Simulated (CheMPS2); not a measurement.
# DMRG/3-21G run of SiH4 (SMILES [H][Si]([H])([H])[H])

Aim: the vertical ionisation energy of SiH4 at DMRG/3-21G, from 2 runs. 

The results are computed with CheMPS2 1.8.12.

4 further runs of the same task are left out: 4 set aside as unsound or not needed.

### Step 1. Starting point

SiH4 has 5 atoms, charge 0, and is taken as a singlet. As SMILES, `[H][Si]([H])([H])[H]`. The coordinates come from a GFN2-xTB relaxation.

Bond lengths: Si1–H2 1.461 Å, Si1–H3 1.461 Å, Si1–H4 1.461 Å, Si1–H5 1.461 Å. Angles: H2–Si1–H3 109.5°, H2–Si1–H4 109.5°, H2–Si1–H5 109.5°, H3–Si1–H4 109.5°, H3–Si1–H5 109.5°, H4–Si1–H5 109.5°.

### Step 2. The energy at DMRG/3-21G

The input, integrals.py:

```python
from pyscf import ao2mo, cc, dft, gto, mcscf, mp, scf
from pyscf.tools import fcidump

geom = """
Si     0.000060    -0.000040     0.000090
H      0.011300    -0.019430     1.460880
H      1.373450     0.011260    -0.497760
H     -0.696580     1.196700    -0.465720
H     -0.688230    -1.188490    -0.497490
"""
mol = gto.M(
    atom=geom,
    basis="3-21g",
    verbose=3,
    max_memory=2000,
)
print("basis functions = %d" % (mol.nao))
mf = scf.RHF(mol)
mf.conv_tol = 1e-10
mf.max_cycle = 200
mf.kernel()
if not mf.converged:
    mf = mf.newton().run(mf.mo_coeff, mf.mo_occ)
print("E(SCF) = %.10f" % (mf.e_tot))
# single-reference ladder for comparison
ref = mf
pt = mp.MP2(ref, frozen=5).run()
mycc = cc.CCSD(ref, frozen=5)
mycc.max_cycle = 150
mycc.kernel()
print(f"MP2 total energy = {pt.e_tot:.10f}")
if mycc.converged:
    print("E(CCSD) = %.10f" % (mycc.e_tot))
    print(f"CCSD(T) total energy = {mycc.e_tot + mycc.ccsd_t():.10f}")
    print(f"T1 = {mycc.get_t1_diagnostic():.4f}")
# a few density functionals on the same geometry and basis
ks = dft.RKS(mol, xc="tpss").set(conv_tol=1e-9, verbose=3).run()
if ks.converged:
    print(f"E(TPSS) = {ks.e_tot:.8f}")
ks = dft.RKS(mol, xc="blyp").set(conv_tol=1e-9, verbose=3).run()
if ks.converged:
    print(f"E(BLYP) = {ks.e_tot:.8f}")
ks = dft.RKS(mol, xc="pbe").set(conv_tol=1e-9, verbose=3).run()
if ks.converged:
    print("E(PBE) = %.8f" % (ks.e_tot))
ks = dft.RKS(mol, xc="pbe0").set(conv_tol=1e-9, verbose=3).run()
if ks.converged:
    print("E(PBE0) = %.8f" % (ks.e_tot))
ks = dft.RKS(mol, xc="m06l").set(conv_tol=1e-9, verbose=3).run()
if ks.converged:
    print(f"E(M06-L) = {ks.e_tot:.8f}")
# natural orbitals of MP2 give a compact matrix product state
occ_no, mo = mcscf.addons.make_natural_orbitals(mp.MP2(mf, frozen=5).run())
mf.mo_coeff = mo
# FCIDUMP for the DMRG program
cas = mcscf.CASCI(mf, 16, 8)
h1, ecore = cas.get_h1eff()
fcidump.from_integrals("FCIDUMP", h1, cas.get_h2eff(), 16, 8, nuc=ecore, ms=0)
```

The input, dmrg.input:

```
FCIDUMP = FCIDUMP
GROUP = 0
MULTIPLICITY = 1
NELECTRONS = 8
IRREP = 0
EXCITATION = 0
SWEEP_STATES = 75, 100, 100
SWEEP_ENERGY_CONV = 1e-04, 1e-04, 1e-06
SWEEP_MAX_SWEEPS = 2, 4, 6
SWEEP_NOISE_PREFAC = 0.05, 0.005, 0.0
SWEEP_DVDSON_RTOL = 1e-04, 1e-04, 1e-05
NOCC = 0
NACT = 16
NVIR = 0
MOLCAS_FIEDLER = TRUE
PRINT_CORR = TRUE
TMP_FOLDER = .
```

Run with:

```bash
$ python integrals.py && chemps2 --file=dmrg.input
```

What it wrote:

```text
$ python integrals.py
basis functions = 21
converged SCF energy = -289.685993007324
E(SCF) = -289.6859930073
E(RMP2) = -289.748461118125  E_corr = -0.0624681108007531
E(SCS-RMP2) = -289.756985457704  E_corr = -0.0709924503794436
E(CCSD) = -289.7711241641412  E_corr = -0.08513115681694665
MP2 total energy = -289.7484611181
E(CCSD) = -289.7711241641
CCSD(T) correction = -0.00085999701886554
CCSD(T) total energy = -289.7719841612
T1 = 0.0083
converged SCF energy = -290.35240571586
E(TPSS) = -290.35240572
converged SCF energy = -290.298891866445
E(BLYP) = -290.29889187
converged SCF energy = -290.151307826688
E(PBE) = -290.15130783
converged SCF energy = -290.188173170086
E(PBE0) = -290.18817317
converged SCF energy = -290.32034395794
E(M06-L) = -290.32034396
E(RMP2) = -289.748461118125  E_corr = -0.0624681108007531
E(SCS-RMP2) = -289.756985457704  E_corr = -0.0709924503794436

$ chemps2 --file=dmrg.input

Running chemps2 version 1.8.12 () with the following options:

   FCIDUMP            = FCIDUMP
   GROUP              = c1
   MULTIPLICITY       = 1
   NELECTRONS         = 8
   IRREP              = A
   EXCITATION         = 0
   SWEEP_STATES       = [ 75 ; 100 ; 100 ]
   SWEEP_ENERGY_CONV  = [ 0.0001 ; 0.0001 ; 1e-06 ]
   SWEEP_MAX_SWEEPS   = [ 2 ; 4 ; 6 ]
   SWEEP_NOISE_PREFAC = [ 0.05 ; 0.005 ; 0 ]
   SWEEP_DVDSON_RTOL  = [ 0.0001 ; 0.0001 ; 1e-05 ]
   NOCC               = [ 0 ]
   NACT               = [ 16 ]
   NVIR               = [ 0 ]
   MOLCAS_2RDM        =
   MOLCAS_3RDM        =
   MOLCAS_F4RDM       =
   MOLCAS_FOCK        =
   MOLCAS_FIEDLER     = TRUE
   MOLCAS_MPS         = FALSE
   MOLCAS_STATE_AVG   = FALSE
   PRINT_CORR         = TRUE
   TMP_FOLDER         = .

CheMPS2::Hamiltonian : Reading FCIDUMP file FCIDUMP
CheMPS2::Hamiltonian : Finished reading FCIDUMP file FCIDUMP
   EdmistonRuedenberg::FiedlerGlobal : Cost function at start = 199.4659280471
   EdmistonRuedenberg::FiedlerGlobal : Cost function at end   = 195.582048059682
   EdmistonRuedenberg::FiedlerGlobal : Reordering = [ 15, 12, 13, 14, 10, 9, 8, 11, 4, 5, 7, 6, 3, 2, 1, 0 ].

   CheMPS2: a spin-adapted implementation of DMRG for ab initio quantum chemistry

   Stats: nIt(DAVIDSON) = 16
Energy at sites (14, 15) is -286.314325329467
   Stats: nIt(DAVIDSON) = 25
Energy at sites (13, 14) is -287.499126867983
   Stats: nIt(DAVIDSON) = 53
Energy at sites (12, 13) is -289.706126730063
   Stats: nIt(DAVIDSON) = 8
Energy at sites (11, 12) is -289.723330292291
   Stats: nIt(DAVIDSON) = 6
Energy at sites (10, 11) is -289.722954986932
   Stats: nIt(DAVIDSON) = 6
Energy at sites (9, 10) is -289.73157347338
   Stats: nIt(DAVIDSON) = 5
Energy at sites (8, 9) is -289.740175848046
   Stats: nIt(DAVIDSON) = 5
Energy at sites (7, 8) is -289.741395650918
   Stats: nIt(DAVIDSON) = 5
Energy at sites (6, 7) is -289.74260231383
   Stats: nIt(DAVIDSON) = 4
Energy at sites (5, 6) is -289.742874731153
   Stats: nIt(DAVIDSON) = 5
Energy at sites (4, 5) is -289.743847268273
   Stats: nIt(DAVIDSON) = 5
Energy at sites (3, 4) is -289.744194687035
   Stats: nIt(DAVIDSON) = 1
Energy at sites (2, 3) is -289.744194595572
   Stats: nIt(DAVIDSON) = 1
Energy at sites (1, 2) is -289.744194595572
******************************************************************
***  Information on left sweep 0 of instruction 0:
***     Elapsed wall time        = 2.115756 seconds
***     Minimum energy           = -289.744194687035
***     Maximum discarded weight = 0
******************************************************************
   Stats: nIt(DAVIDSON) = 1
Energy at sites (0, 1) is -289.744194595572
   Stats: nIt(DAVIDSON) = 1
Energy at sites (1, 2) is -289.744194595572
   Stats: nIt(DAVIDSON) = 1
Energy at sites (2, 3) is -289.744194595572
   Stats: nIt(DAVIDSON) = 2
Energy at sites (3, 4) is -289.744194685874
   Stats: nIt(DAVIDSON) = 4
Energy at sites (4, 5) is -289.744223313307
   Stats: nIt(DAVIDSON) = 5
Energy at sites (5, 6) is -289.744354176473
   Stats: nIt(DAVIDSON) = 5
Energy at sites (6, 7) is -289.74464789663
   Stats: nIt(DAVIDSON) = 7
Energy at sites (7, 8) is -289.748190791269
   Stats: nIt(DAVIDSON) = 7
Energy at sites (8, 9) is -289.753537127513
   Stats: nIt(DAVIDSON) = 7
Energy at sites (9, 10) is -289.756830576225
   Stats: nIt(DAVIDSON) = 8
Energy at sites (10, 11) is -289.759631551628
   Stats: nIt(DAVIDSON) = 8
Energy at sites (11, 12) is -289.768294136051
   Stats: nIt(DAVIDSON) = 2
Energy at sites (12, 13) is -289.768272284644
   Stats: nIt(DAVIDSON) = 1
Energy at sites (13, 14) is -289.768272284644
******************************************************************
***  Information on right sweep 0 of instruction 0:
***     Elapsed wall time        = 1.486965 seconds
***     Minimum energy           = -289.768294136051
***     Maximum discarded weight = 1.36899996719727e-05
***     Energy difference with respect to previous leftright sweep = 289.768272284644
******************************************************************
[... 14 site updates ...]
******************************************************************
***  Information on left sweep 1 of instruction 0:
***     Elapsed wall time        = 0.699319 seconds
***     Minimum energy           = -289.771516525728
***     Maximum discarded weight = 4.05336553667675e-05
******************************************************************
[... 14 site updates ...]
******************************************************************
***  Information on right sweep 1 of instruction 0:
***     Elapsed wall time        = 0.591657 seconds
***     Minimum energy           = -289.771724214946
***     Maximum discarded weight = 4.49028543037338e-05
***     Energy difference with respect to previous leftright sweep = 0.00332694190012717
******************************************************************
***  Information on completed instruction 0:
***     The reduced virtual dimension DSU(2)               = 75
***     The total number of reduced MPS variables          = 23924
***     Minimum energy encountered during all instructions = -289.771724214946
***     Minimum energy encountered during the last sweep   = -289.771724214946
***     Maximum discarded weight during the last sweep     = 4.49028543037338e-05
******************************************************************
[... 14 site updates ...]
******************************************************************
***  Information on left sweep 0 of instruction 1:
***     Elapsed wall time        = 1.019463 seconds
***     Minimum energy           = -289.771898303333
***     Maximum discarded weight = 1.54867051209217e-05
******************************************************************
[... 14 site updates ...]
******************************************************************
***  Information on right sweep 0 of instruction 1:
***     Elapsed wall time        = 1.079481 seconds
***     Minimum energy           = -289.771998071141
***     Maximum discarded weight = 2.66354046339835e-05
***     Energy difference with respect to previous leftright sweep = 0.000318691919744651
******************************************************************
[... 14 site updates ...]
******************************************************************
***  Information on left sweep 1 of instruction 1:
***     Elapsed wall time        = 0.959169 seconds
***     Minimum energy           = -289.771996391771
***     Maximum discarded weight = 2.61402348869869e-05
******************************************************************
[... 14 site updates ...]
******************************************************************
***  Information on right sweep 1 of instruction 1:
***     Elapsed wall time        = 0.803778 seconds
***     Minimum energy           = -289.772007073105
***     Maximum discarded weight = 2.68542921309493e-05
***     Energy difference with respect to previous leftright sweep = 8.81848177414213e-06
******************************************************************
***  Information on completed instruction 1:
***     The reduced virtual dimension DSU(2)               = 100
***     The total number of reduced MPS variables          = 39297
***     Minimum energy encountered during all instructions = -289.772007073105
***     Minimum energy encountered during the last sweep   = -289.772007073105
***     Maximum discarded weight during the last sweep     = 2.68542921309493e-05
******************************************************************
[... 14 site updates ...]
******************************************************************
***  Information on left sweep 0 of instruction 2:
***     Elapsed wall time        = 1.05914 seconds
***     Minimum energy           = -289.772007074489
***     Maximum discarded weight = 2.68559402647761e-05
******************************************************************
[... 14 site updates ...]
******************************************************************
***  Information on right sweep 0 of instruction 2:
***     Elapsed wall time        = 1.071396 seconds
***     Minimum energy           = -289.772008423687
***     Maximum discarded weight = 2.70102003537168e-05
***     Energy difference with respect to previous leftright sweep = 9.92446643977019e-07
******************************************************************
***  Information on completed instruction 2:
***     The reduced virtual dimension DSU(2)               = 100
***     The total number of reduced MPS variables          = 39297
***     Minimum energy encountered during all instructions = -289.772008423687
***     Minimum energy encountered during the last sweep   = -289.772008423687
***     Maximum discarded weight during the last sweep     = 2.70102003537168e-05
******************************************************************
********************************************
***  2-RDM and Correlations calculation  ***
********************************************
   N(N-1)                     = 56
   Double trace of DMRG 2-RDM = 56
   Econst + 0.5 * trace(2DM-A * Ham) = -289.771927729392
   NOON of irrep A = [ 1.98044777594945 , 1.96714590056176 , 1.96710563230344 , 1.96704781482807 , 0.0285640588809575 , 0.0227684573304515 , 0.0227359384749266 , 0.0227157531900626 , 0.00469736188229072 , 0.00467949391263335 , 0.00464946438707095 , 0.00389224872761232 , 0.00108125675086751 , 0.00107145801227001 , 0.00105878710021933 , 0.000338597707928785 ].
   Single-orbital entropies (Hamiltonian index order is used!) = [ 0.102472142112842 , 0.134878108195328 , 0.141476123571765 , 0.140666246381897 , 0.136545606242101 , 0.103944914613929 , 0.106892114783476 , 0.108777810204404 , 0.0297754204168446 , 0.0305761262221192 , 0.0302896490261843 , 0.0267476132852674 , 0.0105217505330669 , 0.0105883604946653 , 0.0105241118913089 , 0.00373188372422617 ].
   Idistance(0) = 0.857769919393454
   Idistance(1) = 3.51736150782945
   Idistance(2) = 20.433224832209
***************************************************
***  Timing information 2-RDM and Correlations  ***
***************************************************
***     Elapsed wall time        = 0.504003 seconds
***************************************************
--------------------------------------------------------
Spin correlation function = 4 * ( < S_i^z S_j^z > - < S_i^z > * < S_j^z > )
Hamiltonian index order is used!

   Columns 1 to 8

    0.013915   -0.003870   -0.003866   -0.003875   -0.001987    0.000193    0.000198    0.000198
   -0.003870    0.013089   -0.002606   -0.002203    0.000262   -0.000788   -0.000795   -0.000856
   -0.003866   -0.002606    0.015618   -0.004725    0.000261   -0.001006   -0.001186   -0.000251
[... 12 lines of this table left out ...]
   -0.000029   -0.000020   -0.000020   -0.000020   -0.000078   -0.000021   -0.000020   -0.000020

   Columns 9 to 16

   -0.000005   -0.000008   -0.000007   -0.001036    0.000059    0.000060    0.000060   -0.000029
   -0.001718    0.000057    0.000067    0.000141   -0.000107   -0.000169   -0.000481   -0.000020
    0.000046   -0.001443   -0.000204    0.000140   -0.000397   -0.000304   -0.000057   -0.000020
[... 12 lines of this table left out ...]
   -0.000011   -0.000011   -0.000011   -0.000016   -0.000028   -0.000028   -0.000028    0.000360

--------------------------------------------------------
Spin-flip correlation function = < S_i^+ S_j^- > + < S_i^- S_j^+ >
Hamiltonian index order is used!

   Columns 1 to 8

    0.013915   -0.003870   -0.003866   -0.003875   -0.001987    0.000193    0.000198    0.000198
   -0.003870    0.013089   -0.002606   -0.002203    0.000262   -0.000788   -0.000795   -0.000856
   -0.003866   -0.002606    0.015618   -0.004725    0.000261   -0.001006   -0.001186   -0.000251
[... 12 lines of this table left out ...]
   -0.000029   -0.000020   -0.000020   -0.000020   -0.000078   -0.000021   -0.000020   -0.000020

   Columns 9 to 16

   -0.000005   -0.000008   -0.000007   -0.001036    0.000059    0.000060    0.000060   -0.000029
   -0.001718    0.000057    0.000067    0.000141   -0.000107   -0.000169   -0.000481   -0.000020
    0.000046   -0.001443   -0.000204    0.000140   -0.000397   -0.000304   -0.000057   -0.000020
[... 12 lines of this table left out ...]
   -0.000011   -0.000011   -0.000011   -0.000016   -0.000028   -0.000028   -0.000028    0.000360

--------------------------------------------------------
Density correlation function = < n_i n_j > - < n_i > * < n_j >
Hamiltonian index order is used!

   Columns 1 to 8

    0.024942    0.004572    0.004570    0.004584   -0.013302   -0.005407   -0.005385   -0.005398
    0.004572    0.052147    0.004226    0.003831   -0.014147   -0.004864   -0.020249   -0.014105
    0.004570    0.004226    0.049651    0.006362   -0.014192   -0.007791   -0.017197   -0.014209
[... 12 lines of this table left out ...]
   -0.000181   -0.000203   -0.000203   -0.000205    0.000072    0.000041    0.000041    0.000041

   Columns 9 to 16

   -0.001655   -0.001665   -0.001673   -0.002901   -0.000368   -0.000367   -0.000367   -0.000181
   -0.005430   -0.001116   -0.001051   -0.001600   -0.000420   -0.000516   -0.001076   -0.000203
   -0.001219   -0.004376   -0.002007   -0.001600   -0.000904   -0.000802   -0.000310   -0.000203
[... 12 lines of this table left out ...]
    0.000015    0.000015    0.000015    0.000016    0.000028    0.000028    0.000028    0.000452

--------------------------------------------------------
Singlet diradical correlation function = < d_i,up d_j,down > + < d_i,down d_j,up > - < d_i,up > * < d_j,down > - < d_i,down > * < d_j,up >
Hamiltonian index order is used!

   Columns 1 to 8

   -0.000097    0.004177    0.004170    0.004180    0.005802    0.001609    0.001604    0.001608
    0.004177   -0.000086    0.003381    0.002985    0.002367    0.001660    0.002532    0.002196
    0.004170    0.003381   -0.000122    0.005481    0.002865    0.002297    0.002365    0.002806
[... 12 lines of this table left out ...]
    0.000080    0.000045    0.000052    0.000052    0.000076    0.000031    0.000030    0.000031

   Columns 9 to 16

    0.000579    0.000614    0.000599    0.001534    0.000134    0.000133    0.000134    0.000080
    0.002018    0.000448    0.000413    0.000352    0.000211    0.000275    0.000577    0.000045
    0.000389    0.001810    0.000709    0.000402    0.000536    0.000391    0.000145    0.000052
[... 12 lines of this table left out ...]
    0.000013    0.000013    0.000013    0.000016    0.000028    0.000028    0.000028   -0.000000

--------------------------------------------------------
Two-orbital mutual information = 0.5 * ( s1(i) + s1(j) - s2(i,j) ) * ( 1 - delta(i,j) )
Hamiltonian index order is used!

   Columns 1 to 8

    0           0.011107    0.009584    0.009244    0.022528    0.007045    0.006856    0.006795
    0.011107    0           0.007438    0.005925    0.015532    0.004523    0.023765    0.014718
    0.009584    0.007438    0           0.012039    0.016460    0.007987    0.019001    0.016472
[... 12 lines of this table left out ...]
    0.000302    0.000189    0.000197    0.000197    0.000440    0.000123    0.000083    0.000105

   Columns 9 to 16

    0.002106    0.002160    0.002143    0.005218    0.000476    0.000473    0.000476    0.000302
    0.009452    0.001251    0.001157    0.001755    0.000542    0.000823    0.002426    0.000189
    0.001129    0.007040    0.002198    0.001808    0.002040    0.001363    0.000295    0.000197
[... 12 lines of this table left out ...]
    0.000053    0.000047    0.000045    0.000129    0.000087    0.000089    0.000087    0

--------------------------------------------------------
```

Wall time 17 s (1 thread of Intel Xeon 6975P-C (Granite Rapids), shared host); peak memory 0.19 GiB.

(Continued in part 2 of 2.)
